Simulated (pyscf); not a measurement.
Single points on ωB97X-D3(BJ)/def2-SVP structures (PySCF, gas phase).

Problem. PBE/def2-TZVP puts the barrier of `[OH][SiH]([OH])[OH]` + `[Cl]` [doublet] → `[OH][Si]([OH])([OH])[Cl]` + `[H]` [doublet] (substitution at Si; doublet surface; H–Si broken, Cl–Si formed) at -0.42 eV and the reaction energy at -0.94 eV, from the separated reactants. What do r²SCAN/def2-TZVP, M06-2X/def2-TZVP, ωB97M-D3(BJ)/def2-TZVP give on the same structures?

Solution. r²SCAN: ΔE‡ = -0.36 eV, ΔE = -0.93 eV; M06-2X: ΔE‡ = -0.01 eV, ΔE = -0.89 eV; ωB97M-D3(BJ): ΔE‡ = 0.00 eV, ΔE = -0.83 eV. PBE's barrier lies under all of them, by 0.07 to 0.42 eV. Its reaction energy lies under all of them, by 0.01 to 0.10 eV. On the reactant side the descent ends in a complex, 0.33 eV under the separated species and 0.24 eV under the saddle at ωB97X-D3(BJ)/def2-TZVP. At r²SCAN, M06-2X the saddle lies under the separated reactants, which points to a path from their complex (located at ωB97X-D3(BJ) alone). At PBE this geometry lies under the separated reactants too; the value is a single point on another level's saddle, and PBE's own saddle was not sought. At ωB97X-D3(BJ)/def2-TZVP the barrier from the zero used here is -0.09 eV. One saddle was located; it need not be the lowest between these sides. The angle at the attacked Si is 53° (front-side attack). Left out: the spin-orbit lowering of Cl.
